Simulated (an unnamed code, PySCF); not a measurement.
Smallest direct gap on the k points sampled of zinc-blende AlP at several levels of theory

No measured value is used here.

| level (code) | value (eV) | cell (Å³/atom) |
|---|---|---|
| LDA (unnamed code) | ___ | 20.38 |
| PBE (unnamed code) | ___ | 20.38 |
| PBEsol (unnamed code) | ___ | 20.38 |
| revPBE (unnamed code) | 3.07 | 21.19 |
| PBE-D3(BJ) (unnamed code) | 3.34 | 20.26 |
| PBE-D4 (unnamed code) | 3.35 | 20.26 |
| B3LYP (VWN-RPA form) (unnamed code) | 4.66 | 20.38 |
| HSE06 (unnamed code) | 4.23 | 20.38 |
| LC-ωPBE (unnamed code) | 9.26 | 20.01 |
| Hartree–Fock (unnamed code) | ___ | 20.38 |
| G0W0@PBE0 (PySCF) | 4.83 ± 0.05 | 20.38 |
| G0W0@PBEsol (unnamed code) | 4.24 | 20.25 |

**Question.** Some entries are withheld; supply them.

**Answer.** 
- LDA (unnamed code), value (eV): 3.09
- PBE (unnamed code), value (eV): 3.29
- PBEsol (unnamed code), value (eV): 3.18
- Hartree–Fock (unnamed code), value (eV): 10.55

At these levels the smallest gap is indirect and lower: LDA 1.45, PBE 1.59, PBEsol 1.45, revPBE 1.72, PBE-D3(BJ) 1.57, PBE-D4 1.57, B3LYP (VWN-RPA form) 2.94, HSE06 2.27, LC-ωPBE 6.61, Hartree–Fock 7.82, G0W0@PBE0 3.03, G0W0@PBEsol 2.39 eV. Computed values are for a static lattice.  A ± on a computed value is a rough bar: the spread of its extrapolation, a floor set from checks against published values, or a statistical error. Values are at the measured cell; revPBE at the level's own relaxed cell; PBE-D3(BJ) at the level's own relaxed cell; PBE-D4 at the level's own equilibrium cell; LC-ωPBE at the level's own equilibrium cell. Cutoffs and k meshes differ between the levels. The unnamed code's density-functional and Hartree–Fock values are scalar-relativistic unless marked +SOC, with PAW data made under PBE.
